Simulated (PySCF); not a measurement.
**A series of derivatives of ethane**

Parent skeleton `[CH3:1][CH3:2]`; one hydrogen on atom 1 is replaced by X. Hydrogens on one atom are averaged.

PySCF 2.14.0 with density-fitted response routines calculation with structure optimised with GFN2-xTB and PBE0/pcSseg-1 with gauge-including orbitals; non-relativistic Hamiltonian, rapidly exchanging positions averaged, no solvent, single conformer.

Chemical shifts δ = σref − σ; 13C, 1H against TMS, all at this level.

Parent (X = H): C1 9.5, C2 9.5, H(C1) 0.98, H(C2) 0.98 ppm. Effects are Δδ = δ(X) − δ(H), positive for deshielding.

Problem. Order these by the shift of C1, most shielded first.
A. X = OCHF2
B. X = CH2F
C. X = OSiMe3
D. X = COCF3
E. X = N-pyrrolidinyl
F. X = N(SiH3)2

Solution. B (+18.6 ppm), D (+23.8 ppm), F (+42.1 ppm), E (+43.7 ppm), C (+51.8 ppm), A (+57.4 ppm).

Problem. Order these by the shift of H(C1), most shielded first.
A. X = OCH3
B. X = CONMe2
C. X = COCF3
D. X = N(SiH3)2
E. X = N-pyrrolidinyl
F. X = CH2F

Solution. F (+0.86 ppm), B (+1.09 ppm), E (+1.41 ppm), C (+1.91 ppm), D (+2.17 ppm), A (+2.75 ppm).

Problem. Order these by the shift of C2, most shielded first.
A. X = OSiMe3
B. X = OCH3
C. X = N-pyrrolidinyl
D. X = COCF3
E. X = COOH

Solution. D (-1.6 ppm), E (+1.0 ppm), B (+5.3 ppm), C (+7.7 ppm), A (+11.3 ppm).

Cost: 10 timed runs behind this (PBE0/pcSseg-1 NMR shielding; inputs of 8 to 21 atoms) took 2.7 to 41 s of wall time each (median 12 s), on one thread (processor not recorded).
